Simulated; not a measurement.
Input for the program: U-CCSD(T)/cc-pVTZ on LiH, a point of a bond scan (R = 3.659 Å).

Input:
```yaml
crystal:
  periodic: [false, false, false]
  atoms:
    - {symbol: Li, position_ang: [-0.00000000, -0.00000000, -0.39767504]}
    - {symbol: H, position_ang: [0.00000000, 0.00000000, 3.26093533]}
basis:
  gaussian:
    orbitals: cc-pVTZ
correlation: {method: ccsd_t, electrons: outside_noble_gas}
scf: {omitted_lower_state_checks: [cluster_reference]}
magnetization: {spin_polarized: true, initial_magnetization: 0}
```

The log:

```
Functional definition: HF
[...]
these checks for a lower state are left out or cut short: cluster_reference
integrals: 0.02 GiB planned
231 factors; integrals over basis functions are off by at most 2.1e-3 eV
mean field: 0.05 GiB planned
mean field evaluation 1: about -213.7163 eV, gradient 5.9e0 eV
mean field evaluation 2: about -213.7159 eV, gradient 5.9e0 eV
mean field evaluation 4: about -214.5622 eV, gradient 2.9e-1 eV
mean field evaluation 8: about -214.5622 eV, gradient 3.3e-6 eV
mean field evaluation 16: about -215.8998 eV, gradient 4.9e-2 eV
mean field evaluation 32: about -215.8922 eV, gradient 3.5e-5 eV
mean field evaluation 64: about -214.1834 eV, gradient 1.1e0 eV
mean field evaluation 96: about -215.8847 eV, gradient 4.3e-1 eV
mean field -215.89218812 eV, -7.9338915764 hartree, gradient 8.5e-7 eV, S^2 0.956180; 8 other end points of the search recorded, 0 dependent functions left out
1 core orbitals not correlated
reference -215.89218812 eV, -7.9338915764 hartree; 1, 1 occupied and 42, 42 virtual orbitals, 231 factors
second order -0.03010336 eV of doubles, -0.00000000 eV of singles
coupled cluster: 0.07 GiB planned
cycle   1  -0.03914853 eV  change   -9.0e-3 eV  update   2.3e-2
cycle   2  -0.05990141 eV  change   -2.1e-2 eV  update   1.9e-2
cycle   3  -0.07585848 eV  change   -1.6e-2 eV  update   1.6e-2
cycle   4  -0.08759085 eV  change   -1.2e-2 eV  update   1.1e-2
cycle   5  -0.09922780 eV  change   -1.2e-2 eV  update   8.1e-3
cycle   6  -0.10456392 eV  change   -5.3e-3 eV  update   7.1e-3
cycle   7  -0.11292105 eV  change   -8.4e-3 eV  update   6.9e-3
cycle   8  -0.12068829 eV  change   -7.8e-3 eV  update   6.6e-3
cycle   9  -0.12622682 eV  change   -5.5e-3 eV  update   6.4e-3
cycle  10  -0.14613869 eV  change   -2.0e-2 eV  update   6.3e-3
cycle  11  -0.21236648 eV  change   -6.6e-2 eV  update   5.5e-3
cycle  12  -0.20259473 eV  change    9.8e-3 eV  update   4.7e-3
cycle  13  -0.21919951 eV  change   -1.7e-2 eV  update   2.7e-3
cycle  14  -0.22049739 eV  change   -1.3e-3 eV  update   1.1e-3
cycle  15  -0.22187408 eV  change   -1.4e-3 eV  update   6.9e-4
cycle  16  -0.22424443 eV  change   -2.4e-3 eV  update   4.7e-4
cycle  17  -0.22258720 eV  change    1.7e-3 eV  update   2.2e-4
cycle  18  -0.22345340 eV  change   -8.7e-4 eV  update   2.1e-4
cycle  19  -0.22344159 eV  change    1.2e-5 eV  update   3.6e-5
cycle  20  -0.22344920 eV  change   -7.6e-6 eV  update   2.8e-5
cycle  21  -0.22343216 eV  change    1.7e-5 eV  update   1.5e-5
cycle  22  -0.22344626 eV  change   -1.4e-5 eV  update   7.5e-6
cycle  23  -0.22343769 eV  change    8.6e-6 eV  update   4.3e-6
cycle  24  -0.22344688 eV  change   -9.2e-6 eV  update   2.5e-6
cycle  25  -0.22345213 eV  change   -5.2e-6 eV  update   1.7e-6
cycle  26  -0.22345524 eV  change   -3.1e-6 eV  update   8.9e-7
cycle  27  -0.22345760 eV  change   -2.4e-6 eV  update   3.2e-7
cycle  28  -0.22345717 eV  change    4.3e-7 eV  update   1.5e-7
coupled cluster: 0.07 GiB planned
perturbative correction 0.00000000 eV, 0.0000000000 hartree
Total energy: -216.11564529 eV, -7.9421034761 hartree
Checks for a lower state left out: cluster_reference
```

The calculation finished and met its thresholds. Its determinant has ⟨S²⟩ = 0.96, a mixture of spin states.

Cost: about 0.9 core-seconds (a rough figure).
